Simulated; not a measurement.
Geometry (Å), basis def2-TZVP:
```xyz
9

C     -0.04263     0.57320    -0.05432
O      0.07457     1.81165    -0.10265
O     -1.33712     0.06705    -0.08484
H     -1.92674     0.75722    -0.07509
C      1.02496    -0.43118    -0.02981
H      2.00745     0.04803    -0.07807
H      0.85234    -1.04637     0.84985
H      0.89702    -1.04875    -0.94143
H     -1.44745    -0.73636     0.52921
```

Output of a run of the program:

```
WARN dft: RAYON_NUM_THREADS=4 ignored (pool sized by the plan → 4); use --threads N
Functional definition: B3LYP
integrals: 0.05 GiB planned
882 factors; their error is unknown
mean field: 0.59 GiB planned
mean field evaluation 1: about -6228.1333 eV, gradient 9.3e1 eV
mean field evaluation 2: about -6189.1008 eV, gradient 1.5e2 eV
mean field evaluation 4: about -6242.9449 eV, gradient 8.1e0 eV
mean field evaluation 8: about -6243.0853 eV, gradient 3.0e-1 eV
mean field evaluation 16: about -6243.0853 eV, gradient 7.0e-3 eV
mean field -6243.08525831 eV, -229.4291515279 hartree, gradient 1.4e-5 eV, S^2 0.000000; 0 other end points of the search recorded, 0 dependent functions left out
the calculation of the forces begins
reference -6243.08546355 eV, -229.4291590701 hartree; 16, 16 occupied and 138, 138 virtual orbitals, 882 factors
relax step   1: F+E_penalty+E_count = -6243.31110142 eV  Δ(F+E_penalty+E_count) = +0.000e0 eV  max|allowed force component| = 6.886e0 eV/Å  Δτ_max = 0.0000 Å  (31 SCF iters, accepted)
these checks for a lower state are left out or cut short: starts, cluster_reference, orbital_swaps, neighbouring_geometries, increment
integrals: 0.05 GiB planned
882 factors; their error is unknown
mean field: 0.58 GiB planned
mean field -6243.71395902 eV, -229.4522558525 hartree, gradient 1.7e-5 eV, S^2 0.000000; 0 other end points of the search recorded, 0 dependent functions left out
the calculation of the forces begins
reference -6243.71416419 eV, -229.4522633924 hartree; 16, 16 occupied and 138, 138 virtual orbitals, 882 factors
relax step   2: F+E_penalty+E_count = -6243.93775039 eV  Δ(F+E_penalty+E_count) = -6.266e-1 eV  max|allowed force component| = 3.143e0 eV/Å  Δτ_max = 0.0928 Å  (31 SCF iters, accepted)
these checks for a lower state are left out or cut short: starts, cluster_reference, orbital_swaps, neighbouring_geometries, increment
integrals: 0.05 GiB planned
882 factors; their error is unknown
mean field: 0.58 GiB planned
mean field evaluation 32: about -6243.9879 eV, gradient 1.8e-4 eV
mean field -6243.98792316 eV, -229.4623238491 hartree, gradient 1.5e-5 eV, S^2 0.000000; 0 other end points of the search recorded, 0 dependent functions left out
the calculation of the forces begins
reference -6243.98812886 eV, -229.4623314085 hartree; 16, 16 occupied and 138, 138 virtual orbitals, 882 factors
relax step   3: F+E_penalty+E_count = -6244.20896380 eV  Δ(F+E_penalty+E_count) = -2.712e-1 eV  max|allowed force component| = 1.685e0 eV/Å  Δτ_max = 0.1051 Å  (39 SCF iters, accepted)
these checks for a lower state are left out or cut short: starts, cluster_reference, orbital_swaps, neighbouring_geometries, increment
integrals: 0.05 GiB planned
882 factors; their error is unknown
mean field: 0.57 GiB planned
mean field -6244.13579378 eV, -229.4677579940 hartree, gradient 1.7e-5 eV, S^2 0.000000; 0 other end points of the search recorded, 0 dependent functions left out
the calculation of the forces begins
reference -6244.13600168 eV, -229.4677656345 hartree; 16, 16 occupied and 138, 138 virtual orbitals, 882 factors
relax step   4: F+E_penalty+E_count = -6244.35440688 eV  Δ(F+E_penalty+E_count) = -1.454e-1 eV  max|allowed force component| = 3.122e0 eV/Å  Δτ_max = 0.2000 Å  (37 SCF iters, accepted)
these checks for a lower state are left out or cut short: starts, cluster_reference, orbital_swaps, neighbouring_geometries, increment
integrals: 0.05 GiB planned
882 factors; their error is unknown
mean field: 0.57 GiB planned
mean field -6244.30853962 eV, -229.4741062868 hartree, gradient 1.4e-5 eV, S^2 0.000000; 0 other end points of the search recorded, 0 dependent functions left out
the calculation of the forces begins
reference -6244.30875007 eV, -229.4741140207 hartree; 16, 16 occupied and 138, 138 virtual orbitals, 882 factors
relax step   5: F+E_penalty+E_count = -6244.52367742 eV  Δ(F+E_penalty+E_count) = -1.693e-1 eV  max|allowed force component| = 8.154e-1 eV/Å  Δτ_max = 0.2000 Å  (38 SCF iters, accepted)
these checks for a lower state are left out or cut short: starts, cluster_reference, orbital_swaps, neighbouring_geometries, increment
integrals: 0.05 GiB planned
882 factors; their error is unknown
[...]
mean field -6244.35713062 eV, -229.4758919731 hartree, gradient 1.3e-5 eV, S^2 0.000000; 0 other end points of the search recorded, 0 dependent functions left out
the calculation of the forces begins
reference -6244.35734235 eV, -229.4758997539 hartree; 16, 16 occupied and 138, 138 virtual orbitals, 882 factors
relax step   6: F+E_penalty+E_count = -6244.56741636 eV  Δ(F+E_penalty+E_count) = -4.374e-2 eV  max|allowed force component| = 5.942e-1 eV/Å  Δτ_max = 0.1078 Å  (32 SCF iters, accepted)
these checks for a lower state are left out or cut short: starts, cluster_reference, orbital_swaps, neighbouring_geometries, increment
integrals: 0.05 GiB planned
882 factors; their error is unknown
mean field: 0.56 GiB planned
mean field evaluation 64: about -6244.3808 eV, gradient 5.9e-3 eV
mean field -6244.38075746 eV, -229.4767602435 hartree, gradient 1.3e-5 eV, S^2 0.000000; 0 other end points of the search recorded, 0 dependent functions left out
the calculation of the forces begins
reference -6244.38096880 eV, -229.4767680100 hartree; 16, 16 occupied and 138, 138 virtual orbitals, 882 factors
relax step   7: F+E_penalty+E_count = -6244.58921195 eV  Δ(F+E_penalty+E_count) = -2.180e-2 eV  max|allowed force component| = 3.484e-1 eV/Å  Δτ_max = 0.1654 Å  (37 SCF iters, accepted)
these checks for a lower state are left out or cut short: starts, cluster_reference, orbital_swaps, neighbouring_geometries, increment
integrals: 0.05 GiB planned
882 factors; their error is unknown
mean field: 0.56 GiB planned
mean field -6244.38150276 eV, -229.4767876326 hartree, gradient 8.8e-6 eV, S^2 0.000000; 0 other end points of the search recorded, 0 dependent functions left out
the calculation of the forces begins
reference -6244.38171549 eV, -229.4767954503 hartree; 16, 16 occupied and 138, 138 virtual orbitals, 882 factors
relax step   8: F+E_penalty+E_count = -6244.58824752 eV  Δ(F+E_penalty+E_count) = +9.644e-4 eV  max|allowed force component| = 3.564e-1 eV/Å  Δτ_max = 0.1035 Å  (31 SCF iters, rejected (line search))
these checks for a lower state are left out or cut short: starts, cluster_reference, orbital_swaps, neighbouring_geometries, increment
integrals: 0.05 GiB planned
882 factors; their error is unknown
mean field: 0.56 GiB planned
mean field -6244.39778564 eV, -229.4773860174 hartree, gradient 1.5e-5 eV, S^2 0.000000; 0 other end points of the search recorded, 0 dependent functions left out
the calculation of the forces begins
reference -6244.39799732 eV, -229.4773937967 hartree; 16, 16 occupied and 138, 138 virtual orbitals, 882 factors
relax step   9: F+E_penalty+E_count = -6244.60517503 eV  Δ(F+E_penalty+E_count) = -1.596e-2 eV  max|allowed force component| = 2.215e-1 eV/Å  Δτ_max = 0.0504 Å  (32 SCF iters, accepted)
these checks for a lower state are left out or cut short: starts, cluster_reference, orbital_swaps, neighbouring_geometries, increment
integrals: 0.05 GiB planned
882 factors; their error is unknown
mean field: 0.56 GiB planned
mean field -6244.40253118 eV, -229.4775604128 hartree, gradient 1.5e-5 eV, S^2 0.000000; 0 other end points of the search recorded, 0 dependent functions left out
the calculation of the forces begins
reference -6244.40274224 eV, -229.4775681693 hartree; 16, 16 occupied and 138, 138 virtual orbitals, 882 factors
relax step  10: F+E_penalty+E_count = -6244.60902918 eV  Δ(F+E_penalty+E_count) = -3.854e-3 eV  max|allowed force component| = 1.674e-1 eV/Å  Δτ_max = 0.0525 Å  (32 SCF iters, accepted)
these checks for a lower state are left out or cut short: starts, cluster_reference, orbital_swaps, neighbouring_geometries, increment
integrals: 0.05 GiB planned
882 factors; their error is unknown
mean field: 0.56 GiB planned
mean field -6244.40276833 eV, -229.4775691281 hartree, gradient 1.3e-5 eV, S^2 0.000000; 0 other end points of the search recorded, 0 dependent functions left out
the calculation of the forces begins
reference -6244.40297901 eV, -229.4775768704 hartree; 16, 16 occupied and 138, 138 virtual orbitals, 882 factors
relax step  11: F+E_penalty+E_count = -6244.60945979 eV  Δ(F+E_penalty+E_count) = -4.306e-4 eV  max|allowed force component| = 1.060e-2 eV/Å  Δτ_max = 0.0192 Å  (32 SCF iters, accepted)
these checks for a lower state are left out or cut short: starts, cluster_reference, orbital_swaps, neighbouring_geometries, increment
integrals: 0.05 GiB planned
882 factors; their error is unknown
mean field: 0.56 GiB planned
mean field evaluation 96: about -6244.4018 eV, gradient 1.3e-3 eV
mean field -6244.40276433 eV, -229.4775689808 hartree, gradient 1.3e-5 eV, S^2 0.000000; 0 other end points of the search recorded, 0 dependent functions left out
the calculation of the forces begins
reference -6244.40297487 eV, -229.4775767181 hartree; 16, 16 occupied and 138, 138 virtual orbitals, 882 factors
relax step  12: F+E_penalty+E_count = -6244.60950222 eV  Δ(F+E_penalty+E_count) = -4.244e-5 eV  max|allowed force component| = 1.836e-3 eV/Å  Δτ_max = 0.0118 Å  (33 SCF iters, accepted)
these checks for a lower state are left out or cut short: starts, cluster_reference, orbital_swaps, neighbouring_geometries, increment
integrals: 0.05 GiB planned
882 factors; their error is unknown
mean field: 0.56 GiB planned
mean field -6244.40274946 eV, -229.4775684344 hartree, gradient 1.3e-5 eV, S^2 0.000000; 0 other end points of the search recorded, 0 dependent functions left out
the calculation of the forces begins
reference -6244.40295987 eV, -229.4775761667 hartree; 16, 16 occupied and 138, 138 virtual orbitals, 882 factors
relax step  13: F+E_penalty+E_count = -6244.60952877 eV  Δ(F+E_penalty+E_count) = -2.655e-5 eV  max|allowed force component| = 1.558e-2 eV/Å  Δτ_max = 0.0200 Å  (33 SCF iters, accepted)
these checks for a lower state are left out or cut short: starts, cluster_reference, orbital_swaps, neighbouring_geometries, increment
integrals: 0.05 GiB planned
882 factors; their error is unknown
mean field: 0.56 GiB planned
mean field -6244.40276039 eV, -229.4775688362 hartree, gradient 1.3e-5 eV, S^2 0.000000; 0 other end points of the search recorded, 0 dependent functions left out
the calculation of the forces begins
reference -6244.40297079 eV, -229.4775765683 hartree; 16, 16 occupied and 138, 138 virtual orbitals, 882 factors
relax step  14: F+E_penalty+E_count = -6244.60953410 eV  Δ(F+E_penalty+E_count) = -5.333e-6 eV  max|allowed force component| = 1.033e-2 eV/Å  Δτ_max = 0.0038 Å  (34 SCF iters, accepted)
these checks for a lower state are left out or cut short: starts, cluster_reference, orbital_swaps, neighbouring_geometries, increment
integrals: 0.05 GiB planned
882 factors; their error is unknown
mean field: 0.56 GiB planned
mean field -6244.40276316 eV, -229.4775689380 hartree, gradient 1.3e-5 eV, S^2 0.000000; 0 other end points of the search recorded, 0 dependent functions left out
the calculation of the forces begins
reference -6244.40297355 eV, -229.4775766696 hartree; 16, 16 occupied and 138, 138 virtual orbitals, 882 factors
relax step  15: F+E_penalty+E_count = -6244.60953807 eV  Δ(F+E_penalty+E_count) = -3.971e-6 eV  max|allowed force component| = 8.167e-3 eV/Å  Δτ_max = 0.0101 Å  (33 SCF iters, accepted)
these checks for a lower state are left out or cut short: starts, cluster_reference, orbital_swaps, neighbouring_geometries, increment
integrals: 0.05 GiB planned
882 factors; their error is unknown
mean field: 0.56 GiB planned
mean field evaluation 128: about -6244.4028 eV, gradient 1.3e-5 eV
mean field -6244.40275138 eV, -229.4775685048 hartree, gradient 1.3e-5 eV, S^2 0.000000; 0 other end points of the search recorded, 0 dependent functions left out
the calculation of the forces begins
reference -6244.40296176 eV, -229.4775762362 hartree; 16, 16 occupied and 138, 138 virtual orbitals, 882 factors
relax step  16: F+E_penalty+E_count = -6244.60954209 eV  Δ(F+E_penalty+E_count) = -4.017e-6 eV  max|allowed force component| = 4.221e-3 eV/Å  Δτ_max = 0.0023 Å  (34 SCF iters, accepted)
these checks for a lower state are left out or cut short: starts, cluster_reference, orbital_swaps, neighbouring_geometries, increment
integrals: 0.05 GiB planned
882 factors; their error is unknown
mean field: 0.56 GiB planned
mean field -6244.40279891 eV, -229.4775702517 hartree, gradient 1.3e-5 eV, S^2 0.000000; 0 other end points of the search recorded, 0 dependent functions left out
the calculation of the forces begins
reference -6244.40300931 eV, -229.4775779837 hartree; 16, 16 occupied and 138, 138 virtual orbitals, 882 factors
relax step  17: F+E_penalty+E_count = -6244.60954465 eV  Δ(F+E_penalty+E_count) = -2.562e-6 eV  max|allowed force component| = 4.077e-4 eV/Å  Δτ_max = 0.0010 Å  (34 SCF iters, accepted)
integrals: 0.05 GiB planned
882 factors; their error is unknown
mean field: 0.56 GiB planned
mean field evaluation 160: about -6244.4028 eV, gradient 6.5e-5 eV
mean field -6244.40279891 eV, -229.4775702517 hartree, gradient 1.3e-5 eV, S^2 0.000000; 1 other end points of the search recorded, 0 dependent functions left out
the calculation of the forces begins
reference -6244.40300931 eV, -229.4775779837 hartree; 16, 16 occupied and 138, 138 virtual orbitals, 882 factors
Total energy: -6244.60975505 eV, -229.4851757497 hartree
Atom 0 at     0.537762     0.889109    -0.120461 Å, force     0.000283     0.000361    -0.000113 eV/Å
Atom 1 at     0.237834     1.960446    -0.202502 Å, force     0.000150    -0.000094    -0.000056 eV/Å
Atom 2 at    -1.592678    -0.057471     0.117840 Å, force     0.000098    -0.000383     0.000086 eV/Å
Atom 3 at    -2.332592     0.564028     0.107046 Å, force     0.000104    -0.000267     0.000092 eV/Å
Atom 4 at     1.191783    -0.380773    -0.044081 Å, force    -0.000359    -0.000037     0.000083 eV/Å
Atom 5 at     2.268417    -0.202659    -0.136946 Å, force    -0.000391     0.000105     0.000038 eV/Å
Atom 6 at     0.950066    -0.836701     0.919235 Å, force     0.000055    -0.000079     0.000014 eV/Å
Atom 7 at     0.824831    -1.008224    -0.860110 Å, force     0.000127    -0.000014    -0.000038 eV/Å
Atom 8 at    -1.983042    -0.933271     0.232840 Å, force    -0.000066     0.000408    -0.000106 eV/Å
Dipole moment:     0.213563    -0.474798     0.031297 e Å
```

Task: Write an input that produces this run.

Result: Several could match; the one computed here: 
Input:
```yaml
crystal:
  periodic: [false, false, false]
  atoms:
    - {symbol: C, position_ang: [-0.04263070, 0.57320208, -0.05431663]}
    - {symbol: O, position_ang: [0.07457093, 1.81164794, -0.10264835]}
    - {symbol: O, position_ang: [-1.33712426, 0.06704591, -0.08483711]}
    - {symbol: H, position_ang: [-1.92673900, 0.75721530, -0.07509184]}
    - {symbol: C, position_ang: [1.02496103, -0.43117511, -0.02981266]}
    - {symbol: H, position_ang: [2.00744547, 0.04802711, -0.07807294]}
    - {symbol: H, position_ang: [0.85233630, -1.04637268, 0.84985414]}
    - {symbol: H, position_ang: [0.89701564, -1.04874776, -0.94142585]}
    - {symbol: H, position_ang: [-1.44745415, -0.73635786, 0.52921379]}
basis:
  gaussian:
    orbitals: def2-TZVP
hamiltonian:
  xc: b3lyp
  dispersion: d3bj
total_charge: 1
relax: {f_tol: 0.002, max_steps: 150}
```
